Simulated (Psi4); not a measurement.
**HF/STO-3G run of C2H4F2 (1,2-difluoroethane)**

What is the vertical ionisation energy of C2H4F2 (1,2-difluoroethane) at HF/STO-3G? 

The results are computed with Psi4 1.11.

1 further run of the same task is left out (set aside as unsound or not needed).

### 1 The molecule

C2H4F2 has 8 atoms, charge 0, and is taken as a singlet. As SMILES, `FCCF`. The shape is that of a PBE0-D4/def2-TZVP optimisation. This is one conformer, not always the lowest.

Bond lengths: F1–C2 1.378 Å, C2–C3 1.498 Å, C3–F4 1.378 Å, C2–H5 1.094 Å, C2–H6 1.095 Å, C3–H7 1.095 Å, C3–H8 1.094 Å. Some angles: F1–C2–C3 110.9°, C2–C3–F4 110.9°, F1–C2–H5 108.2°, F1–C2–H6 108.3°, C3–C2–H5 110.5°, C3–C2–H6 109.4°, C2–C3–H7 109.4°, C2–C3–H8 110.5°, F4–C3–H7 108.3°, F4–C3–H8 108.2°.

### 2 The energy at HF/STO-3G

Contents of calc.in:

```
memory 1600 mb

molecule system {
  0 1
  F
  C 1 R2
  C 2 R3 1 A3
  F 3 R4 2 A4 1 D4
  H 2 R5 1 A5 3 D5
  H 2 R6 5 A6 1 D6
  H 3 R7 4 A7 2 D7
  H 3 R8 7 A8 4 D8

  R2 = 1.378021
  R3 = 1.497595
  A3 = 110.88147
  R4 = 1.37802
  A4 = 110.88171
  D4 = 71.10804
  R5 = 1.093974
  A5 = 108.19784
  D5 = 121.36448
  R6 = 1.095481
  A6 = 109.42039
  D6 = -117.84688
  R7 = 1.095489
  A7 = 108.33986
  D7 = -120.09839
  R8 = 1.09397
  A8 = 109.42036
  D8 = 117.75842
  symmetry c1
  no_reorient
  no_com
}

set basis STO-3G
set reference rhf
set puream true
set e_convergence 1e-09
set d_convergence 1e-08
set scf_type pk

e, wfn = energy("hf", return_wfn=True)
oeprop(wfn, "DIPOLE", "WIBERG_LOWDIN_INDICES", "LOWDIN_CHARGES", title="HF")
```

Run with:

```sh
psi4 -n 1 calc.in calc.out
```

calc.out (excerpt; [...] marks lines left out):

```text
[...]
  Running in c1 symmetry.
[...]
  Nuclear repulsion =  128.134643480313599
[...]
  Multiplicity = 1
[...]
  Nalpha       = 17
  Nbeta        = 17
[...]
    Number of basis functions: 24
[...]
   @RHF iter   1:  -273.07921919142183   -2.41547e+00   1.58764e-02 DIIS/ADIIS
[...]
   @RHF iter   9:  -273.19511542443104   -5.51381e-12   6.27588e-09 DIIS
[...]
    Orbital Energies [Eh]
    ---------------------
    Doubly Occupied:
       1A    -25.925711     2A    -25.925702     3A    -11.125155
       4A    -11.124909     5A     -1.495773     6A     -1.482438
       7A     -0.986110     8A     -0.807458     9A     -0.646127
      10A     -0.640899    11A     -0.592083    12A     -0.534388
      13A     -0.525377    14A     -0.469763    15A     -0.420277
      16A     -0.416757    17A     -0.388451
[...]
  @RHF Final Energy:  -273.19511542443104
   => Energetics <=
    Nuclear Repulsion Energy =            128.1346434803135992
    One-Electron Energy =                -635.6447612333627148
    Two-Electron Energy =                 234.3150023286181067
    Total Energy =                       -273.1951154244310374
[...]
 Multipole Moments:
 ------------------------------------------------------------------------------------
     Multipole            Electronic (a.u.)      Nuclear  (a.u.)        Total (a.u.)
 ------------------------------------------------------------------------------------
 L = 1.  Multiply by 2.5417464519 to convert [e a0] to [Debye]
 Dipole X            :          2.2880167           -2.6869237           -0.3989071
 Dipole Y            :         -1.1410840            1.3400241            0.1989402
 Dipole Z            :         -2.9910644            3.5125391            0.5214747
 Magnitude           :                                                    0.6860320
[...]
```

Wall time 1.9 s (1 thread of AMD EPYC 7R43 (Zen 3), shared host); peak memory 0.17 GiB.

### 3 The doublet cation: energy and gradient at UHF/STO-3G

Contents of run.py:

```python
import psi4

psi4.set_memory('1600 MB')
psi4.set_num_threads(1)
psi4.set_output_file('output.dat', False)

molecule = psi4.geometry("""
1 2
F
C 1 1.378021
C 2 1.497595 1 110.88147
F 3 1.37802 2 110.88171 1 71.10804
H 2 1.093974 1 108.19784 3 121.36448
H 2 1.095481 5 109.42039 1 -117.84688
H 3 1.095489 4 108.33986 2 -120.09839
H 3 1.09397 7 109.42036 4 117.75842
symmetry c1
no_reorient
no_com
""")

psi4.set_options({
    'reference': 'uhf',
    'puream': True,
    'e_convergence': 1e-09,
    'd_convergence': 1e-08,
    'scf_type': 'pk',
    'maxiter': 100,
})

e_tot = psi4.gradient('hf/STO-3G', molecule=molecule)
print('gradient / Eh bohr^-1')
print(e_tot.np.round(6))
for k, v in sorted(psi4.core.scalar_variables().items()):
    print(f'{k:45s} {v:18.10f}')
```

Run with:

```sh
python run.py
```

output.dat (excerpt; [...] marks lines left out):

```text
[...]
  Running in c1 symmetry.
[...]
  Nuclear repulsion =  128.134643480313599
[...]
  Multiplicity = 2
[...]
  Nalpha       = 17
  Nbeta        = 16
[...]
    Number of basis functions: 24
[...]
   @UHF iter   1:  -272.64329300266076   -1.97954e+00   2.12701e-02 ADIIS/DIIS
[...]
   @UHF iter  24:  -272.83834139619455   -5.68434e-13   7.50614e-09 DIIS
[...]
   @S^2 Observed:                7.626374915E-01
[...]
  @UHF Final Energy:  -272.83834139619455
   => Energetics <=
    Nuclear Repulsion Energy =            128.1346434803135992
    One-Electron Energy =                -623.5140375751154806
    Two-Electron Energy =                 222.5410526986073307
    Total Energy =                       -272.8383413961945507
  UHF NO Occupations:
  HONO-2 :   15  A 1.9992346
  HONO-1 :   16  A 1.9948317
[...]
 Multipole Moments:
 ------------------------------------------------------------------------------------
     Multipole            Electronic (a.u.)      Nuclear  (a.u.)        Total (a.u.)
 ------------------------------------------------------------------------------------
 L = 1.  Multiply by 2.5417464519 to convert [e a0] to [Debye]
 Dipole X            :          2.0733736           -2.6869237           -0.6135501
 Dipole Y            :         -1.0340429            1.3400241            0.3059812
 Dipole Z            :         -2.7104494            3.5125391            0.8020897
 Magnitude           :                                                    1.0551853
[...]
  -Total Gradient:
     Atom            X                  Y                   Z
    ------   -----------------  -----------------  -----------------
       1        0.000467819048     0.008852025295    -0.015448606991
       2       -0.014940547846    -0.097972994243     0.052203731487
       3       -0.008271227694     0.109543741918    -0.021872457123
       4        0.010521148433    -0.014330769019     0.001086507499
       5       -0.008203988412    -0.002525285499    -0.004460453178
       6        0.011951875654     0.004684309906    -0.007322670842
       7        0.001022905567    -0.011154840291    -0.009633156704
       8        0.007452015249     0.002903811933     0.005447105852
[...]
```

Standard output:

```text
gradient / Eh bohr^-1
[[ 0.000468  0.008852 -0.015449]
 [-0.014941 -0.097973  0.052204]
 [-0.008271  0.109544 -0.021872]
 [ 0.010521 -0.014331  0.001087]
 [-0.008204 -0.002525 -0.00446 ]
 [ 0.011952  0.004684 -0.007323]
 [ 0.001023 -0.011155 -0.009633]
 [ 0.007452  0.002904  0.005447]]
CURRENT ENERGY                                   -272.8383413962
CURRENT REFERENCE ENERGY                         -272.8383413962
DD SOLVATION ENERGY                                 0.0000000000
HF KINETIC ENERGY                                 268.2704093913
HF POTENTIAL ENERGY                              -541.1087507875
HF TOTAL ENERGY                                  -272.8383413962
HF VIRIAL RATIO                                     2.0170273420
NUCLEAR REPULSION ENERGY                          128.1346434803
ONE-ELECTRON ENERGY                              -623.5140375751
PCM POLARIZATION ENERGY                             0.0000000000
PE ENERGY                                           0.0000000000
SCF ITERATION ENERGY                             -272.8383413962
SCF ITERATIONS                                     24.0000000000
SCF TOTAL ENERGY                                 -272.8383413962
TWO-ELECTRON ENERGY                               222.5410526986
```

Wall time 2 s (1 thread of AMD EPYC 7R43 (Zen 3), shared host); peak memory 0.18 GiB.

### 4 Outcome

At HF/STO-3G:

| quantity | value |
| --- | --- |
| singlet C2H4F2: total energy | -273.19512 Eh |
| singlet C2H4F2: dipole moment | 1.74 D |
| singlet C2H4F2: HOMO energy | -10.57 eV |
| singlet C2H4F2: LUMO energy | 14.63 eV |
| singlet C2H4F2: HOMO–LUMO gap | 25.20 eV |
| doublet cation: total energy | -272.83834 Eh |
| doublet cation: HOMO energy (highest over α and β) | -16.70 eV |
| doublet cation: LUMO energy (lowest over α and β) | -8.73 eV |
| doublet cation: ⟨S²⟩ | 0.763 |
| doublet cation: largest force on an atom | 5.760 eV/Å |
| vertical ionisation energy (to the doublet cation) | 9.708 eV |

What this shows: The vertical ionisation energy comes to 9.71 eV (224 kcal/mol). The negative HOMO energy of the first species, 10.57 eV, lies 0.86 eV above that difference. In a minimal basis such a difference can be off by several eV, whatever the method.
